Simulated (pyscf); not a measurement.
`[CH3][OH2+]` + `[OH2]` → `[CH3][OH2+]` + `[OH2]` (substitution at C; singlet surface; C–O broken, C–O formed). Optimised with ωB97X-D3(BJ)/def2-SVP in PySCF. MP2 and CC: frozen core, UHF for open shells. ΔMP2 is the change of the MP2 total energy from the triple- to the quadruple-zeta basis. Energies in kcal/mol from the separated reactants.

| level | barrier | reaction energy |
|---|---|---|
| PBE/def2-TZVP | -4.8 | 0.0 |
| r²SCAN/def2-TZVP | -4.5 | 0.0 |
| PBE0-D3(BJ)/def2-TZVP | -1.9 | 0.0 |
| M06-2X/def2-TZVP | (withheld) | 0.0 |
| HF/def2-TZVP | 2.1 | 0.0 |
| CCSD(T)/def2-TZVPP | -0.3 | 0.0 |
| CCSD(T)/def2-TZVPP + ΔMP2(QZVPP) | (withheld) | 0.0 |

Problem. Complete the blanks.

Solution. 
- M06-2X/def2-TZVP, barrier: 0.1
- CCSD(T)/def2-TZVPP + ΔMP2(QZVPP), barrier: 0.2

Of the functionals in the table, M06-2X is closest to CCSD(T)/def2-TZVPP + ΔMP2(QZVPP) in the barrier (0.1 kcal/mol apart) and PBE least close (5.0 kcal/mol); that level has limits of its own. On the reactant side the descent ends in a bound adduct, 11.8 kcal/mol under the separated species and 10.5 kcal/mol under the saddle at ωB97X-D3(BJ)/def2-TZVP. On the product side the descent ends in a bound adduct, 11.8 kcal/mol under the separated species and 10.5 kcal/mol under the saddle at ωB97X-D3(BJ)/def2-TZVP. At PBE, r²SCAN, PBE0-D3(BJ), CCSD(T)/def2-TZVPP (but not with ΔMP2 added) the saddle lies under the separated reactants, which points to a path from their complex (located at ωB97X-D3(BJ) alone). At PBE, r²SCAN, PBE0-D3(BJ), CCSD(T)/def2-TZVPP (but not with ΔMP2 added) the saddle lies under the separated products, which points to a path from their complex (located at ωB97X-D3(BJ) alone). One saddle was located; it need not be the lowest between these sides. The angle at the attacked C is 178°. The CCSD(T) − MP2 part came from the unnamed code, without density fitting, on the same reference.
